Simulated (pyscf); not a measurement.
PySCF, gas phase, ωB97X-D3(BJ)/def2-SVP geometries. MP2 and CC: frozen core, UHF for open shells. ΔMP2 is the change of the MP2 total energy from the triple- to the quadruple-zeta basis.

Question: HP=PH + SiH₄ -> H₂P–PH₂ + SiH₂ [singlet]
Surface: singlet. Broken: H–Si, H–Si. Formed: H–P, H–P. Give ΔE‡ and ΔE from CCSD(T)/def2-TZVPP + ΔMP2(QZVPP), relative to the separated reactants.

Answer: ΔE‡ = 40.1 kcal/mol, ΔE = +35.1 kcal/mol. Zero-point energy shifts the barrier by -1.6 kcal/mol. It is a concerted two-bond exchange, with an imaginary mode of 1065i cm⁻¹. On the product side the descent ends in an adduct with a H–Si contact, 11.5 kcal/mol under the separated species and 16.9 kcal/mol under the saddle at ωB97X-D3(BJ)/def2-TZVP. What is counted as broken (H–Si) persists as a longer contact in the product adduct; parting that adduct is a step of its own. At ωB97X-D3(BJ)/def2-TZVP the barrier from the zero used here is 38.1 kcal/mol. The same reactants have a lower exit, to H₃Si–PH–PH₂ (barrier +28.6 kcal/mol at ωB97M-D3(BJ)/def2-TZVP, against +39.1 kcal/mol here). One saddle was located; it need not be the lowest between these sides. The CCSD(T) − MP2 part came from the unnamed code, without density fitting, on the same reference.
